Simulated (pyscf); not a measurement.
H₂N–SiH₂–OH (SMILES N[SiH2]O) + H₂N–TiH(Cl)–Cl (SMILES [NH2][TiH]([Cl])[Cl]) → H₂N–Ti(Cl)(Cl)–NH–SiH₂–OH (SMILES [NH2][Ti]([Cl])([Cl])[NH][SiH2]O) + H₂ (SMILES [H][H]), a four-centre exchange (singlet surface; H–N, H–Ti broken, N–Ti, H–H formed). PySCF, gas phase, ωB97X-D3(BJ)/def2-SVP geometries. Energies in kcal/mol from the separated reactants.

Small-basis levels: PySCF, no dispersion term, spherical d functions. 

Problem. Quick SVWN5/6-31G*+LANL2DZ single points give ΔE‡ = -16.8 kcal/mol and ΔE = -36.2 kcal/mol. What does ωB97M-D3(BJ)/def2-TZVP give, and how far is the quick result from it?

Solution. ωB97M-D3(BJ)/def2-TZVP gives ΔE‡ = 8.1 kcal/mol and ΔE = -20.8 kcal/mol. SVWN5/6-31G*+LANL2DZ lies 25.0 kcal/mol under it in the barrier and 15.4 kcal/mol under it in the reaction energy, so on this step it does not hold to within 3.0 kcal/mol. At SVWN5/6-31G*+LANL2DZ this geometry lies under one side, so its ΔE‡ may be no barrier of that level. ωB97M-D3(BJ)/def2-TZVP has limits of its own. On the reactant side the descent ends in an adduct with a N–Ti, O–Ti, Si–Ti contact, 24.3 kcal/mol under the separated species and 25.4 kcal/mol under the saddle at ωB97X-D3(BJ)/def2-TZVP. On the product side the descent ends in a pair of the products, H₂ beside the titanium compound, whose O–Ti and Si–Ti contacts are internal (not fully relaxed), 1.1 kcal/mol under the separated species and 30.2 kcal/mol under the saddle at ωB97X-D3(BJ)/def2-TZVP. What is counted as formed (N–Ti) is already present as a longer contact in the reactant adduct; forming that adduct is a step of its own. At the saddle there is also a short H–Ti contact that neither side keeps. At ωB97X-D3(BJ)/def2-TZVP the barrier from the zero used here is 1.1 kcal/mol. H₂N–Ti(Cl)(Cl)–NH–SiH₂–OH is closed into a ring by a dative O–Ti contact, which also brings Si close to Ti. This is the saddle that the search found; another between the same sides may lie lower.
